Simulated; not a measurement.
Zinc-blende CuBr, treated with r²SCAN (plane waves, PAW).

Total energies, extrapolated to zero smearing (they compare only within this program, potentials and cutoff; free atoms with spin allowed, lowest state found):

```
system                     energy (eV/atom)
-------------------------  ----------------
zinc-blende CuBr, relaxed        -4712.3793
free Cu atom                     -6627.3447
free Br atom                     -2791.5286
```

### Question
Work out the cohesive energy per atom.

### Answer
E_coh = [1 × (-6627.3447) + 1 × (-2791.5286)]/2 − (-4712.3793) = 2.94 eV/atom. The reference value is 2.88 ± 0.03 eV/atom (derived here from tabulated measurements, copied from a table, unchecked, brought to a static lattice with a Debye model, atoms in their spin–orbit ground levels; inputs from the CRC Handbook), not set against a level without spin–orbit coupling.

Spin–orbit coupling, which matters for such heavy atoms, is left out.

The PAW data were made under PBE.
